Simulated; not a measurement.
in.yaml

```yaml
crystal:
  periodic: [false, false, false]
  atoms:
    - {symbol: B, position_ang: [0.000000, 0.000000, 1.366795]}
    - {symbol: B, position_ang: [0.000000, 0.000000, -1.839825]}
    - {symbol: H, position_ang: [0.000000, 2.119837, 2.536822]}
    - {symbol: H, position_ang: [0.000000, -2.119837, 2.536822]}
basis:
  gaussian: {orbitals: 6-31G}
magnetization: {spin_polarized: false, initial_magnetization: 6}
correlation: {method: fic_mrcisd_q, electrons: valence, active_space: {window: {electrons: 2, orbitals: 4}, states: [{multiplicity: 3, weights: [0.5, 1]}]}}
```

```sh
$ dft run in.yaml --threads 1 --pin off --events-out ev --progress --plain --max-ram 2393MiB
```

**Question.** How does this run end?

**Answer.** Stopped by an error. The input was made wrong on purpose (far too many unpaired electrons), so the run isn't a sound calculation of what was asked.
```
498 factors; integrals over basis functions are off by at most 6.9e-8 eV
mean field evaluation 1: about -1354.7174 eV, gradient 1.0e1 eV
mean field evaluation 2: about -1354.7196 eV, gradient 1.0e1 eV
mean field evaluation 4: about -1357.7290 eV, gradient 4.1e0 eV
mean field evaluation 8: about -1359.3796 eV, gradient 8.1e-1 eV
mean field evaluation 16: about -1359.3980 eV, gradient 4.3e-6 eV
mean field evaluation 32: about -1359.3375 eV, gradient 1.4e-6 eV
mean field evaluation 64: about -1359.3798 eV, gradient 3.5e-1 eV
mean field evaluation 96: about -1359.3937 eV, gradient 6.7e-2 eV
mean field evaluation 128: about -1358.8209 eV, gradient 6.5e-1 eV
mean field evaluation 160: about -1358.7636 eV, gradient 1.1e-5 eV
mean field evaluation 192: about -1359.1488 eV, gradient 2.9e-6 eV
mean field evaluation 224: about -1359.3457 eV, gradient 2.2e-3 eV
mean field evaluation 256: about -1359.2011 eV, gradient 1.3e-6 eV
mean field -1359.39799360 eV, -49.9569548316 hartree, gradient 4.3e-6 eV, S^2 12.000000; 21 other end points of the search recorded, 0 dependent functions left out
reference -1359.39799360 eV, -49.9569548316 hartree; 9, 3 occupied and 13, 19 virtual orbitals, 498 factors
Error: 2 electrons in 4 orbitals form no window around the highest filled level of the reference
```

Timing: the calculation behind this (4 atoms in its input) lasted 0.82 s of wall time on one thread of Arm Neoverse V1. The host was shared, and the program was a development build.
